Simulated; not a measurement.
fcc Cu was calculated with PBEsol (plane waves, PAW).

Numerical settings: plane-wave cutoff 520 eV, 30×30×30 k mesh, Fermi–Dirac smearing of a width set by the program, no spin polarisation, scalar-relativistic PAW data made under PBE.

Computed at the level's own relaxed cell.

Hill averages of the elastic tensor: K = 168.3 GPa, G = 61.9 GPa. Volume 11.311 Å³/atom, mean atomic mass 63.546 u.

Q: Work out the density, the sound velocities of a polycrystal and the elastic Debye temperature, and Pugh's ratio at this level.

A: ρ = 1.66054 × 63.546/11.311 = 9.329 g/cm³. v_l = √[(K + 4G/3)/ρ] = 5.185 km/s and v_t = √(G/ρ) = 2.576 km/s. The mean follows from 3/v_m³ = 1/v_l³ + 2/v_t³: v_m = 2.891 km/s. Θ_D = (ħ/k_B) v_m (6π²/V)^(1/3) = 76.38 K Å s/km × 2.891 × 1.7364 Å⁻¹ = 383 K, counting all atoms of the cell. K/G = 2.72, to be set beside Pugh's rough bound of 1.75 between brittle and ductile metals.
